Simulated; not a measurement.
## What each rung costs, and what it gives

The pair of HF (SMILES F, atoms 1–2) and CH2O2 (SMILES OC=O, atoms 3–7), both closed shells, in one local arrangement (a lower one may exist), relaxed at PBE0-D4/def2-TZVP:

| atom | x (Å) | y (Å) | z (Å) |
| --- | --- | --- | --- |
| F1 | 0.0230 | 0.0098 | -2.6369 |
| H2 | -0.3795 | -0.1018 | -1.7931 |
| O3 | 0.2600 | 0.0690 | 1.8297 |
| C4 | 0.2372 | 0.0643 | 0.5098 |
| O5 | -0.7330 | -0.2010 | -0.1526 |
| H6 | -0.6235 | -0.1733 | 2.1486 |
| H7 | 1.2156 | 0.3330 | 0.0945 |

Interaction energies are counterpoise-corrected; the time is that of the whole pair.

Computed with an electronic-structure code (basis: as named in each row); correlated methods freeze the cores. B3LYP uses VWN-RPA correlation. Extrapolation: Hartree–Fock as exp(−7.88 √X), correlation as X^−2.97.

Times are rough, for one single point on 4 threads of a shared host (Intel Xeon Platinum 8488C).

The estimate by CCSD(T) at an estimated basis limit (MP2 extrapolated from triple and quadruple zeta, plus CCSD(T) − MP2 in triple zeta) is -8.73 kcal/mol.

| method | basis | time (s) | interaction energy (kcal/mol) | method less estimate |
| --- | --- | --- | --- | --- |
| HF | STO-3G | under 1 | 1.82 | 10.55 |
| PBE-D4 | STO-3G | under 1 | -2.95 | 5.78 |
| SPW92 | def2-SVP | under 1 | -11.98 | -3.25 |
| B3LYP-D4 | 6-31G | under 1 | -8.75 | -0.02 |
| PBE-D4 | def2-SVP | under 1 | -8.34 | 0.39 |
| PBE0-D4 | def2-SVP | under 1 | -8.75 | -0.03 |
| revPBE-D4 | def2-TZVPPD | 1 | -8.16 | 0.57 |
| CCSD(T) | def2-SVP | 1 | -6.13 | 2.60 |
| PBE-D4 | def2-TZVPPD | 1 | -9.34 | -0.61 |
| BLYP-D4 | def2-TZVPPD | 1 | -8.68 | 0.05 |
| wB97M-V | def2-SVP | 1 | -8.16 | 0.57 |
| B3LYP-D4 | def2-TZVPPD | 1 | -9.27 | -0.54 |
| PBE0-D4 | def2-TZVPPD | 2 | -9.56 | -0.83 |
| HSE06-D4 | def2-TZVPPD | 2 | -9.52 | -0.80 |
| r2SCAN-D4 | def2-TZVPPD | 2 | -9.69 | -0.96 |
| wB97X-V | def2-TZVPPD | 3 | -9.17 | -0.45 |
| B2PLYP | def2-TZVPPD | 3 | -8.51 | 0.21 |
| B97M-V | def2-TZVPPD | 3 | -8.98 | -0.25 |
| wB97M-V | def2-TZVPPD | 4 | -9.05 | -0.33 |
| MP2 | def2-QZVPPD | 8 | -8.35 | 0.38 |
| CCSD(T) | def2-TZVPPD | 46 | -8.13 | 0.60 |

The T1 diagnostic stays at or below 0.017.
